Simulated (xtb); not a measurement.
C₄H₅, charge -1, singlet, at a GFN2-xTB geometry.

Input for xtb:
```
$ xtb mol.xyz --gfn 0 --chrg -1 --uhf 0 --json

# file mol.xyz
9

C     -0.00335947    -0.71313637     0.73014498
C      0.05807930     0.67991703     0.79159473
C     -0.05867858    -0.80712934    -0.66134835
C      0.00338121     0.71775244    -0.73487114
H     -0.00697050    -1.47967539     1.51496629
H     -0.48704778     1.36116449     1.45853372
H      0.48642934    -1.49244489    -1.32412223
H      0.89376966     1.13784104    -1.23176299
H     -0.88271553     1.20869220    -1.17073608
```

### Question
Estimate the total energy that GFN0-xTB (xtb 6.7.1) returns for this input.

### Answer
-12.5273 Eh

### Question
Estimate the partial charges in atom order that GFN0-xTB returns for this input.

### Answer
C1 -0.12, C2 -0.28, C3 -0.28, C4 0.05, H5 -0.07, H6 -0.04, H7 -0.04, H8 -0.10, H9 -0.10

### Question
What is the computed HOMO-LUMO gap (GFN0-xTB)?

### Answer
3.36 eV
